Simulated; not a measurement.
Program: an electronic-structure code.

The input (input.yaml):

```yaml
crystal:
  periodic: [false, false, false]
  atoms:
    - { symbol: Si, position_ang: [0.351829, 0.015586, -0.040338] }
    - { symbol: Si, position_ang: [1.021189, -0.017083, 2.215672] }
    - { symbol: H, position_ang: [-0.147682, -0.26168, 3.111351] }
    - { symbol: H, position_ang: [2.025924, -1.09976, 2.432723] }
    - { symbol: H, position_ang: [1.639706, 1.291536, 2.581234] }
    - { symbol: H, position_ang: [1.546168, 0.209449, -0.914503] }
    - { symbol: H, position_ang: [-0.606868, 1.133614, -0.283595] }
    - { symbol: H, position_ang: [-0.308066, -1.27166, -0.408643] }
basis:
  gaussian: { orbitals: def2-SVP }
hamiltonian:
  xc: b3lyp
  dispersion: d4
neb:
  order_check: false
  images: 5
  f_tol: 0.05
  max_iterations: 8
  final_atoms:
    - { symbol: Si, position_ang: [-0.50789246, 0.39972153, 0.07681335] }
    - { symbol: Si, position_ang: [1.1699161, -0.04480526, 2.08145641] }
    - { symbol: H, position_ang: [0.1851493, -0.80206276, 2.89015396] }
    - { symbol: H, position_ang: [2.51192832, -0.6945383, 2.21877455] }
    - { symbol: H, position_ang: [1.29216767, 1.38926196, 2.43607524] }
    - { symbol: H, position_ang: [1.06216127, -0.3088406, 0.52835757] }
    - { symbol: H, position_ang: [0.40901116, 1.03209419, -0.96025721] }
    - { symbol: H, position_ang: [-0.60024135, -0.97082876, -0.57747287] }
  initial_path:
    images:
      - { positions_ang: [[0.351829, 0.015586, -0.040338], [1.021189, -0.017083, 2.215672], [-0.147682, -0.26168, 3.111351], [2.025924, -1.09976, 2.432723], [1.639706, 1.291536, 2.581234], [1.546168, 0.209449, -0.914503], [-0.606868, 1.133614, -0.283595], [-0.308066, -1.27166, -0.408643]] }
      - { positions_ang: [[0.23698085, 0.01381211, -0.02840683], [1.11524065, -0.01437419, 2.15677469], [-0.1033539, -0.31448431, 2.91211268], [2.12049442, -1.04946724, 2.46322211], [1.62824261, 1.30381807, 2.56778491], [1.58598333, 0.1428009, -0.58588672], [-0.63028334, 1.15782217, -0.35043925], [-0.43110461, -1.2399255, -0.4412606]] }
      - { positions_ang: [[0.12213269, 0.01203822, -0.01647566], [1.20929231, -0.01166539, 2.09787738], [-0.0590258, -0.36728861, 2.71287436], [2.21506483, -0.99917449, 2.49372121], [1.61677922, 1.31610014, 2.55433583], [1.62579866, 0.0761528, -0.25727043], [-0.65369868, 1.18203034, -0.41728349], [-0.55414323, -1.208191, -0.4738782]] }
      - { positions_ang: [[0.00728454, 0.01026433, -0.00454449], [1.30334396, -0.00895658, 2.03898007], [-0.01469771, -0.42009292, 2.51363604], [2.30963525, -0.94888173, 2.52422032], [1.60531583, 1.3283822, 2.54088674], [1.66561398, 0.00950469, 0.07134585], [-0.67711402, 1.2062385, -0.48412774], [-0.67718184, -1.17645651, -0.5064958]] }
      - { positions_ang: [[-0.16444113, 0.1400834, 0.02257479], [1.25886801, -0.02090614, 2.05313885], [0.05191796, -0.5474162, 2.63914201], [2.37706627, -0.86410059, 2.42240506], [1.50093311, 1.34867546, 2.50594957], [1.46446308, -0.0966104, 0.22368309], [-0.31507229, 1.1481904, -0.64283756], [-0.65153501, -1.10791392, -0.53015482]] }
      - { positions_ang: [[-0.3361668, 0.26990247, 0.04969407], [1.21439205, -0.0328557, 2.06729763], [0.11853363, -0.67473948, 2.76464798], [2.4444973, -0.77931945, 2.32058981], [1.39655039, 1.36896871, 2.4710124], [1.26331218, -0.2027255, 0.37602033], [0.04696943, 1.09014229, -0.80154739], [-0.62588818, -1.03937134, -0.55381384]] }
      - { positions_ang: [[-0.50789246, 0.39972153, 0.07681335], [1.1699161, -0.04480526, 2.08145641], [0.1851493, -0.80206276, 2.89015396], [2.51192832, -0.6945383, 2.21877455], [1.29216767, 1.38926196, 2.43607524], [1.06216127, -0.3088406, 0.52835757], [0.40901116, 1.03209419, -0.96025721], [-0.60024135, -0.97082876, -0.57747287]] }
  n_images: 5
```

Run as:

```bash
$ dft run input.yaml --threads 1 --pin off --max-ram 2048MiB --backend cpu --events-out ev --progress --plain --runs-dir out
```

**Question.** What happens when this is run?

**Answer.** The program refused the input.

```
Error: YAML parse error: error: line 40 column 3: unknown field `n_images`, expected one of images, spring, climbing, order_check, relax_end_points, f_tol, exx_force_gate, max_iterations, max_displacement, density_extrapolation, optimiser, initial_path, freeze_fraction, magnetization_jump, magnetization_bend, levels_near_fermi, parallel_images, constraints, final_atoms
  --> <input>:40:3
   |
38 |       - { positions_ang: [[-0.3361668, 0.26990247, 0.04969407], [1.…
39 |       - { positions_ang: [[-0.50789246, 0.39972153, 0.07681335], [1…
40 |   n_images: 5
   |   ^ unknown field `n_images`, expected one of images, spring, climbing, order_check, relax_end_points, f_tol, exx_force_gate, max_iterations, max_displacement, density_extrapolation, optimiser, initial_path, freeze_fraction, magnetization_jump, magnetization_bend, levels_near_fermi, parallel_images, constraints, final_atoms
```

Run time: the B3LYP-D4/def2-SVP path search behind this (8 atoms in its input) lasted 0.03 s of wall time on one thread of Intel Xeon Platinum 8259CL (Skylake/Cascade Lake). The host was shared with other jobs. The program was a development build.
